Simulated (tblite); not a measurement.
Start geometry of `CS[C@H]1[CH]CO1` [radical] from a force field or distance geometry (Å):
```
atom  x, y, z in Å
C1     2.1474    0.7352   -0.7158
S2     0.6517    1.4256    0.0486
C3    -0.0705   -0.1840    0.5210
C4    -1.4744   -0.0417    0.8807
C5    -1.8719   -0.8084   -0.2684
O6    -0.4921   -0.9616   -0.6166
H7     2.7847    1.5598   -1.0483
H8     1.8810    0.1371   -1.5816
H9     2.6989    0.1199   -0.0003
H10    0.5063   -0.7714    1.2303
H11   -1.9758    0.8004    1.3176
H12   -2.3596   -1.7653   -0.0627
H13   -2.4299   -0.2450   -1.0224
```

**Question.** What comes out of this run: tblite, GFN2-xTB geometry optimisation, gas phase?

**Answer.** 
```
atom  x, y, z in Å
C1     2.1638    0.6999   -0.7194
S2     0.6881    1.4404    0.0271
C3    -0.1291   -0.1831    0.5414
C4    -1.5251   -0.0531    0.9311
C5    -1.8697   -0.7621   -0.3244
O6    -0.4728   -0.9601   -0.5845
H7     2.6820    1.4943   -1.2456
H8     1.8453   -0.0716   -1.4142
H9     2.8010    0.2860    0.0577
H10    0.6122   -0.6469    1.1966
H11   -2.0484    0.6378    1.5547
H12   -2.3979   -1.7174   -0.2304
H13   -2.3537   -0.1637   -1.1081
```

The energy falls by 4.9 kcal/mol over 62 L-BFGS steps, the largest force on an atom goes from 2.32 to 0.009 eV/Å, and the atoms move by 0.165 Å rms after alignment. The bond that changes most is S2–C3 (ends: sulfur bonded to 2 C; carbon bonded to C, O, S and H), which lengthens by 0.063 Å. Bonds longer at the end by more than 0.005 Å: 3 of 13; shorter: 4. Among the angles that change most is S2–C3–H10, from 115.8° to 103.6°. Among the dihedrals that turn most is H10–C3–C4–H11, from 102° to 80°. Rotational constants go from 6847, 2054, 1759 to 6672, 2021, 1736 MHz. The orientation of the end geometry is arbitrary; only internal coordinates are fixed.

Time: 0.29 s. Hardware: AMD EPYC 7B13, one thread, no GPU, shared host with 64 logical CPUs at a one-minute load of 9.9.

Its GFN2-xTB frequencies are all real (lowest 53 cm⁻¹).

One conformer stands for the species.

The numbers are calculated, not measured.
